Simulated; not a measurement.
C3H5NO can be A, `CC(N)=C=O`, or B, `CC(O)C#N`.

Program: an electronic-structure code. Geometries: PBE0-D4/def2-TZVP. ΔE: electronic, gas phase. CCSD(T)/CBS adds triple-zeta CCSD(T) − MP2 to the extrapolated MP2 energy (def2 sets, frozen cores). Functionals use def2-TZVPP. Each species was taken in one conformer, which may not be the lowest.

(1) Which is lower in electronic energy at CCSD(T)/CBS, and by how much? (Estimate.)

(2) Give E(B) − E(A) in kJ/mol with BLYP-D4, PBE0-D4, CCSD/def2-TZVPP, PBE-D4, LDA (SPW92), r2SCAN-D4, MP2/def2-TZVPP. (Estimate.)

(3) Does the order hold for the free energy at 298.15 K (harmonic terms from PBE0-D4)? (An estimate is asked.)

Largest T1 diagnostic: 0.015.

## Answers

(1) Computed: B, by 73.7 kJ/mol.

(2) The calculation gave: BLYP-D4 -39.8, PBE0-D4 -42.5, CCSD/def2-TZVPP -81.5, PBE-D4 -30.7, LDA (SPW92) -19.4, r2SCAN-D4 -42.0, MP2/def2-TZVPP -79.9. None reverses the order clearly.

(3) The calculation gave: Yes: G(B) − G(A) = -70.3 kJ/mol, for one conformer each.

From PBE to PBE0 (25 % exact exchange), in def2-TZVPP and without D4, E(B) − E(A) moves by −11.7 kJ/mol. Leaving LDA and LC-ωPBE aside and taking each functional with its dispersion term where it has one, the values, not all of them listed here, spread over 31.7 kJ/mol, from B2PLYP to PBE-D4. LDA lies +11.6 kJ/mol from PBE without D4.

Wall times of runs on species here (10 atoms): BLYP-D4/def2-TZVPP single point (2 runs), 2.8 to 3.1 s each; PBE-D4/def2-TZVPP single point (2 runs), 3.3 to 3.8 s each; PBE0-D4/def2-TZVP relaxation (2 runs), 33 to 41 s each; PBE0-D4/def2-TZVP vibrational analysis (2 runs), 3 to 3.2 min each. They ran on 2 threads of Arm Neoverse V1. The hosts were shared with other jobs. The program was a development build.
